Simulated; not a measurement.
Two isomers of C3H5ClO: A = `C=C(Cl)OC`, B = `OC/C=C/Cl`.

Program: an electronic-structure code. Geometries: PBE0-D4/def2-TZVP. ΔE: electronic, gas phase. CBS: MP2 limit from def2 TZ/QZ plus the TZ coupled-cluster correction, frozen cores. Functionals use def2-TZVPP. B3LYP here is the variant with VWN-RPA as its local correlation; programs differ in this. One conformer a species, not always the lowest.

(1) Which isomer does CCSD(T)/CBS put lower? Give the gap. (Best estimate.)

(2) Give E(B) − E(A) in kcal/mol with PBE0-D4, B2PLYP, CCSD(T)/def2-TZVPP, CCSD/def2-TZVPP, B3LYP-D4, PBE-D4, B3LYP. (An estimate is asked.)

Largest T1 diagnostic: 0.011.

Results:

(1) The calculation gave: B, by 6.9 kcal/mol.

(2) The calculation gave: PBE0-D4 -5.6, B2PLYP -5.7, CCSD(T)/def2-TZVPP -6.4, CCSD/def2-TZVPP -6.9, B3LYP-D4 -4.6, PBE-D4 -4.7, B3LYP -5.3. None reverses the order clearly.

From PBE to PBE0 (25 % exact exchange), in def2-TZVPP and without D4, E(B) − E(A) moves by −0.9 kcal/mol.

Wall-clock times of runs on species here (10 atoms): PBE-D4/def2-TZVPP single point (2 runs), 1.9 to 2.2 s each; CCSD(T)/def2-TZVPP single point (2 runs), 1.7 to 2.1 min each. They ran on 4 threads of Arm Neoverse V1 or Arm Neoverse V2. The hosts were shared, so the times are rough. The program was a development build.
